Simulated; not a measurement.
A nudged elastic band was laid between two geometries of AlCl2H (4 atoms, charge 0, multiplicity 1).

Level of theory: RKS r2SCAN-D4/def2-SVP.

| Quantity | Value |
| --- | --- |
| movable images | 7 |
| climbing image | yes |
| spring | 5.0 eV/Å² |
| optimiser | quadratic models (default) |
| start path | through a guess of the saddle point |
| force threshold | 0.05 eV/Å |
| iteration limit | 60 |
| end points | relaxed |

Image 0:

```xyz
4
Properties=species:S:1:pos:R:3
Al 0.457 0.000 0.106
Cl 0.731 0.000 2.184
H 1.683 0.000 -0.871
Cl -1.504 0.000 -0.630
```

Image 8:

```xyz
4
Properties=species:S:1:pos:R:3
Al -0.333 0.000 -1.342
Cl 1.352 0.000 1.454
H 2.484 0.000 0.838
Cl -2.136 0.000 -0.160
```

Task: Which bonds break or form, and what moves?

Result: Bonds broken: Al1–Cl2, Al1–H3. Bonds formed: Cl2–H3. AlCl2H becomes AlCl + ClH.

Task: What energy profile does the band end with?

Result: It converged. The highest image is number 4 of 0 to 8, 68.1 kcal/mol above the first end and 13.0 kcal/mol above the last; the last end lies 55.1 kcal/mol above the first. Neighbouring images differ by up to 1.2 eV, so the band resolves the path poorly. A vibrational analysis at the climbing image gives one clearly imaginary mode, 850i cm⁻¹: a first-order saddle point. The orbitals stay closed-shell, which can raise the energy where a bond breaks towards radicals; this wasn't checked here.

| image | path coordinate (Å) | energy (kcal/mol) | Al1–Cl2 (Å) | Al1–H3 (Å) | Cl2–H3 (Å) |
| --- | --- | --- | --- | --- | --- |
| 0 | 0.00 | 0.0 | 2.10 | 1.57 | 3.20 |
| 1 | 0.39 | 5.9 | 2.09 | 1.56 | 2.82 |
| 2 | 0.79 | 24.6 | 2.13 | 1.55 | 2.40 |
| 3 | 1.18 | 53.4 | 2.29 | 1.58 | 1.99 |
| 4 | 1.58 | 68.1 | 2.53 | 1.71 | 1.63 |
| 5 | 1.99 | 60.5 | 2.88 | 2.07 | 1.36 |
| 6 | 2.40 | 56.8 | 3.25 | 2.60 | 1.30 |
| 7 | 2.80 | 55.5 | 3.30 | 3.11 | 1.29 |
| 8 | 3.21 | 55.1 | 3.26 | 3.56 | 1.29 |

Task: What is the geometry of the highest image?

Result: 
```xyz
4
Properties=species:S:1:pos:R:3
Al 0.294 0.000 -0.638
Cl 1.129 0.000 1.749
H 1.760 0.000 0.247
Cl -1.817 0.000 -0.568
```

The band took 10 iterations and about 4 core-minutes.

Run time: 3.7 min on 1 thread of Arm Neoverse V1 (shared host), peak memory 0.12 GiB.
